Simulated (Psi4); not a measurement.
**M06-2X/aug-cc-pV(T+d)Z (density fitting) run of [CF3]− (SMILES F[C-](F)F)**

What is the energy change on altering one bond length of [CF3]− at M06-2X/aug-cc-pV(T+d)Z (density fitting)? 

The calculation is run with Psi4 1.11.

4 further runs of the same task are left out: 1 that didn't finish, 3 set aside as unsound or not needed.

### Step 1. The molecule

[CF3]−: 4 atoms, total charge -1, spin state singlet. As SMILES, `F[C-](F)F`. The shape is that of a PBE0-D4/def2-TZVPD optimisation.

Bond lengths: F1–C2 1.420 Å, C2–F3 1.420 Å, C2–F4 1.420 Å. Angles: F1–C2–F3 100.0°, F1–C2–F4 100.0°, F3–C2–F4 100.0°.

### Step 2. A single-point energy at M06-2X/aug-cc-pV(T+d)Z (density fitting)

Contents of cf3.py:

```python
import psi4

psi4.set_memory('1600 MB')
psi4.set_num_threads(1)
psi4.core.set_output_file('output.dat', False)

geom = psi4.geometry("""
-1 1
F
C 1 1.41985
F 2 1.419903 1 100.02527
F 2 1.419646 1 100.02439 3 -102.16906
no_reorient
no_com
""")

psi4.set_options({
    'basis': 'aug-cc-pV(T+d)Z',
    'scf_type': 'disk_df',
})

e = psi4.energy("m06-2x", molecule=geom)
print('E =', round(e, 9))
for k, v in sorted(psi4.core.scalar_variables().items()):
    print(f'{k:45s} {v:18.10f}')
```

On the command line:

```
$ python cf3.py
```

output.dat, cut to the lines that bear on the results:

```text
[...]
  Running in c1 symmetry.
[...]
  Nuclear repulsion =  119.483244123578487
[...]
  Multiplicity = 1
[...]
  Nalpha       = 17
  Nbeta        = 17
[...]
    Number of basis functions: 184
[...]
   @DF-RKS iter   1:  -337.56882466651956   -7.32610e-01   2.75326e-03 DIIS/ADIIS
[...]
   @DF-RKS iter   7:  -337.65835002357483   -2.95579e-07   7.06790e-07 DIIS
[...]
    Orbital Energies [Eh]
    ---------------------
    Doubly Occupied:
       1A    -25.011582     2A    -25.011547     3A    -25.011529
       4A    -10.471338     5A     -1.167907     6A     -1.088674
       7A     -1.088648     8A     -0.531519     9A     -0.395680
      10A     -0.395669    11A     -0.363846    12A     -0.308360
      13A     -0.308349    14A     -0.263543    15A     -0.263535
      16A     -0.252216    17A     -0.059217
[...]
  @DF-RKS Final Energy:  -337.65835002357483
   => Energetics <=
    Nuclear Repulsion Energy =            119.4832441235784870
    One-Electron Energy =                -715.6394871488074614
    Two-Electron Energy =                 276.2132533570573401
    DFT Exchange-Correlation Energy =     -17.7153603554032237
    Empirical Dispersion Energy =           0.0000000000000000
    VV10 Nonlocal Energy =                  0.0000000000000000
    Total Energy =                       -337.6583500235748261
[...]
 Multipole Moments:
 ------------------------------------------------------------------------------------
     Multipole            Electronic (a.u.)      Nuclear  (a.u.)        Total (a.u.)
 ------------------------------------------------------------------------------------
 L = 1.  Multiply by 2.5417464519 to convert [e a0] to [Debye]
 Dipole X            :         -0.5953260            0.2242157           -0.3711103
 Dipole Y            :         -0.4807107            0.1810602           -0.2996506
 Dipole Z            :         -0.4029503            0.1518587           -0.2510916
 Magnitude           :                                                    0.5390365
[...]
```

On the terminal:

```text
E = -337.658350024
CURRENT ENERGY                                   -337.6583500236
CURRENT REFERENCE ENERGY                         -337.6583500236
DD SOLVATION ENERGY                                 0.0000000000
DFT FUNCTIONAL TOTAL ENERGY                      -337.6583500236
DFT TOTAL ENERGY                                 -337.6583500236
DFT VV10 ENERGY                                     0.0000000000
DFT XC ENERGY                                     -17.7153603554
GRID ELECTRONS ALPHA                               17.0000023626
GRID ELECTRONS BETA                                17.0000023626
GRID ELECTRONS TOTAL                               34.0000047252
NUCLEAR REPULSION ENERGY                          119.4832441236
ONE-ELECTRON ENERGY                              -715.6394871488
PCM POLARIZATION ENERGY                             0.0000000000
PE ENERGY                                           0.0000000000
SCF ITERATION ENERGY                             -337.6583500236
SCF ITERATIONS                                      7.0000000000
SCF TOTAL ENERGY                                 -337.6583500236
TWO-ELECTRON ENERGY                               276.2132533571
XC GRID RADIAL POINTS                              75.0000000000
XC GRID SPHERICAL POINTS                          302.0000000000
XC GRID TOTAL POINTS                            88719.0000000000
```

Run time: 16 s. Hardware: 1 thread of AMD EPYC 7B13 (Zen 3), shared host; peak memory 1.3 GiB.

### Step 3. The distorted shape, same level

Contents of input.in:

```
memory 1.6 GB

molecule system {
  -1 1
  F
  C 1 r2
  F 2 r3 1 a3
  F 2 r4 1 a4 3 d4

  r2 = 1.41985
  r3 = 1.419903
  a3 = 100.02527
  r4 = 2.8393
  a4 = 100.02438
  d4 = -102.16905
  no_reorient
  no_com
}

set {
  basis     aug-cc-pV(T+d)Z
  reference rks
  scf_type  disk_df
}

e_tot, wfn = energy("m06-2x", return_wfn=True)
print_variables()
```

On the command line:

```
$ psi4 -n 1 input.in input.out
```

input.out, cut to the lines that bear on the results:

```text
[...]
  Running in c1 symmetry.
[...]
  Nuclear repulsion =   95.315291266789288
[...]
  Multiplicity = 1
[...]
  Nalpha       = 17
  Nbeta        = 17
[...]
    Number of basis functions: 184
[...]
   @DF-RKS iter   1:  -337.39640364389135   -1.06383e+00   3.78232e-03 ADIIS/DIIS
[...]
   @DF-RKS iter   9:  -337.57508567761727   -4.96283e-07   8.94605e-07 DIIS
[...]
    Orbital Energies [Eh]
    ---------------------
    Doubly Occupied:
       1A    -25.138735     2A    -25.138718     3A    -24.834218
       4A    -10.618916     5A     -1.258445     6A     -1.201915
       7A     -0.877922     8A     -0.625578     9A     -0.487582
      10A     -0.454859    11A     -0.446083    12A     -0.388812
      13A     -0.371041    14A     -0.242375    15A     -0.113666
      16A     -0.113659    17A     -0.108870
[...]
  @DF-RKS Final Energy:  -337.57508567761727
   => Energetics <=
    Nuclear Repulsion Energy =             95.3152912667892878
    One-Electron Energy =                -666.3528372479174777
    Two-Electron Energy =                 251.0887426770633510
    DFT Exchange-Correlation Energy =     -17.6262823735523853
    Empirical Dispersion Energy =           0.0000000000000000
    VV10 Nonlocal Energy =                  0.0000000000000000
    Total Energy =                       -337.5750856776172668
[...]
 Multipole Moments:
 ------------------------------------------------------------------------------------
     Multipole            Electronic (a.u.)      Nuclear  (a.u.)        Total (a.u.)
 ------------------------------------------------------------------------------------
 L = 1.  Multiply by 2.5417464519 to convert [e a0] to [Debye]
 Dipole X            :          2.5158165            0.4484327            2.9642492
 Dipole Y            :         -1.3186525            0.1327095           -1.1859430
 Dipole Z            :         -1.1060372            0.1113138           -0.9947234
 Magnitude           :                                                    3.3440557
[...]
```

Wall time 16 s (1 thread of AMD EPYC 7B13 (Zen 3), shared host); peak memory 1.2 GiB.

### Step 4. Summary of results

At M06-2X/aug-cc-pV(T+d)Z (density fitting):

| quantity | value |
| --- | --- |
| first shape: total energy | -337.65835 Eh |
| first shape: HOMO energy | -1.61 eV |
| first shape: LUMO energy | 4.71 eV |
| first shape: HOMO–LUMO gap (to an unbound level, set by the basis) | 6.32 eV |
| distorted shape: total energy | -337.57509 Eh |
| distorted shape: HOMO energy | -2.96 eV |
| distorted shape: LUMO energy | 2.72 eV |
| distorted shape: HOMO–LUMO gap (to an unbound level, set by the basis) | 5.68 eV |
| energy change with the C2–F4 bond stretched from 1.420 to 2.839 Å | 2.266 eV |

**Reading.** With the C2–F4 bond stretched from 1.420 to 2.839 Å the energy rises by 2.27 eV (219 kJ/mol). The first shape isn't relaxed at this level, so the change isn't measured from a minimum.
